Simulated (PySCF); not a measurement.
Predicted microwave data (PBE0/pcSseg-1 in PySCF (dipole) on a GFN2-xTB geometry, gas phase) for one isomer of C5H13N:

| Item | Value |
| --- | --- |
| Rotational constants | A = 4381, B = 2646, C = 2636 MHz |
| Dipole components | \|μa\| = 0.05 D, \|μb\| = 0.16 D, \|μc\| = 0.87 D |
| Inertial defect | -114.67 u·Å² |
| κ | -0.99 |

**Question.** Which structure is it? (One computed conformer of each.)
A. `[CH3:1][CH2:2][CH2:3][CH2:4][CH2:5][NH2:6]` with C1–C2–C3–C4 -67°, C2–C3–C4–C5 -173°, C3–C4–C5–N6 -65°, C4–C5–N6–H 62° and -57° (amylamine)
B. `[CH3:1][CH:2]([CH3:3])[C@H:4]([CH3:5])[NH2:6]` with C1–C2–C4–C5 56°, C2–C4–N6–H 67° and -52°
C. `CNC(C)(C)C`
D. `[CH3:1][CH2:2][CH:3]([NH2:4])[CH2:5][CH3:6]` with C1–C2–C3–N4 -63°, C2–C3–N4–H 62° and -57°, C2–C3–C5–C6 -175° (3-aminopentane)

**Answer.** C. It is CNC(C)(C)C. The candidates at the same level (rigid rotor, commonest isotopes):

```csv
SMILES,A (MHz),B (MHz),C (MHz),μa (D),μb (D),μc (D),Δ (u·Å²),point group,rotor
CC(C)[C@H](C)N,4373,2588,2303,1.09,0.65,0.04,-91.41,C1,asymmetric top
CCC(N)CC,7038,1901,1653,1.21,0.35,0.42,-31.84,–,near-prolate asymmetric top
CNC(C)(C)C,4381,2646,2636,0.05,0.16,0.87,-114.67,–,–
CCCCCN,7633,1497,1463,1.40,0.20,0.11,-58.23,C1,near-prolate asymmetric top
```

`CCC(N)CC` has A 61 % too high; `CCCCCN` has A 74 % too high; `CC(C)[C@H](C)N` has C 13 % too low. No structure here is proved a minimum.

Run times: 4 timed runs behind this (PBE0/pcSseg-1 NMR shielding; inputs of 19 atoms) needed 16 to 44 s of wall time each, on one thread of Arm Neoverse N1 (where recorded). Some hosts were shared, so the times are rough.
